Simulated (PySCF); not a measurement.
Isomers of C3H4ClF. Method used: PBE0-D3(BJ)/def2-SVP geometry optimisation, gas phase in PySCF. Energies are electronic, without zero-point or thermal terms, for one conformer each. No frequencies were run at this level. Point groups hold within 0.08 Å.

Question: Order them by energy at this level, lowest first, and give relative energies in kcal/mol.
A. `[F:1]/[CH:2]=[CH:3]/[CH2:4][Cl:5]` with C2–C3–C4–Cl5 -114°
B. `ClC1(CC1)F`
C. `[CH2:1]=[CH:2][C@H:3]([F:4])[Cl:5]` with C1–C2–C3–F4 0°
D. `F[C@@H]1C[C@H]1Cl`
E. `[CH2:1]=[C:2]([Cl:3])[CH2:4][F:5]` with C1–C2–C4–F5 0°

Answer: E (0.0), C (0.5), A (0.5), B (3.0), D (4.8).

As drawn, the lowest has a C=C bond outside aromatic rings, which the highest lacks; the highest has a three-membered ring, which the lowest lacks. Neighbours under 2.5 kcal/mol apart (C=C(Cl)CF and C=C[C@H](F)Cl; C=C[C@H](F)Cl and F/C=C/CCl; F/C=C/CCl and FC1(Cl)CC1; FC1(Cl)CC1 and F[C@@H]1C[C@H]1Cl) can change places with a better method, another conformer or zero-point energy.

```csv
SMILES,E (Eh),E rel (kcal/mol),dipole (D),point group,"A, B, C (MHz)"
C=C(Cl)CF,-676.04806,0.0,0.24,Cs,"8474, 2416, 1903"
C=C[C@H](F)Cl,-676.04729,0.5,1.97,C1,"7184, 2759, 2183"
F/C=C/CCl,-676.04726,0.5,1.81,C1,"16071, 1458, 1409"
FC1(Cl)CC1,-676.04328,3.0,2.03,Cs,"6255, 3519, 2753"
F[C@@H]1C[C@H]1Cl,-676.04037,4.8,1.12,C1,"10653, 2219, 1996"
```

Question: As an exercise, what shares would exp(−E/RT) give at 1000 K from these electronic energies alone (no entropy, no degeneracies)?

Answer: RT = 1.987 kcal/mol: C=C(Cl)CF 34.9 %, C=C[C@H](F)Cl 27.3 %, F/C=C/CCl 27.0 %, FC1(Cl)CC1 7.7 %, F[C@@H]1C[C@H]1Cl 3.1 %.

Run times: 5 timed runs behind this (PBE0-D3(BJ)/def2-SVP geometry optimisation; inputs of 9 atoms) took 11 to 28 s of wall time each (median 23 s), on one thread of Intel Xeon Platinum 8488C (where recorded). Some hosts were shared with other jobs, which can slow a run.
